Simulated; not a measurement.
The input, for the program:

```yaml
crystal:
  periodic: [false, false, false]
  atoms:
    - {symbol: Si, position_ang: [0.000000, 0.068696, 2.125663]}
    - {symbol: P, position_ang: [0.000000, -0.166364, 0.000000]}
    - {symbol: Si, position_ang: [0.000000, 0.068696, -2.125663]}
    - {symbol: H, position_ang: [-0.000001, 1.283999, 0.000000]}
basis:
  gaussian: {orbitals: cc-pVDZ}
magnetization: {spin_polarized: false}
hamiltonian: {xc: hf}
scf: {lower_state_search: light}
output: {orbitals: {seedname: orbitals}}
```

```sh
$ dft run in.yaml --threads 1 --pin off --events-out ev --progress --plain --max-ram 2393MiB
```

The program prints:

```
606 factors; integrals over basis functions are off by at most 1.4e-3 eV
mean field evaluation 1: about -25006.2918 eV, gradient 8.4e0 eV
mean field evaluation 2: about -25006.3194 eV, gradient 8.4e0 eV
mean field evaluation 4: about -25006.7948 eV, gradient 1.5e0 eV
mean field evaluation 8: about -25006.8097 eV, gradient 1.2e-3 eV
mean field evaluation 16: about -25007.2694 eV, gradient 1.3e0 eV
mean field evaluation 32: about -25007.1295 eV, gradient 8.3e-1 eV
mean field evaluation 64: about -25006.7626 eV, gradient 1.5e0 eV
mean field -25007.32606987 eV, -919.0022824932 hartree, gradient 4.9e-6 eV, S^2 0.000000; 3 other end points of the search recorded, 0 dependent functions left out
reference -25007.32606987 eV, -919.0022824932 hartree; 22, 22 occupied and 37, 37 virtual orbitals, 606 factors
Total energy: -25007.32606987 eV, -919.0022824932 hartree
```

Ran on 1 thread of Arm Neoverse V1, shared host: 1.4 s wall, 0.19 GiB peak host memory.
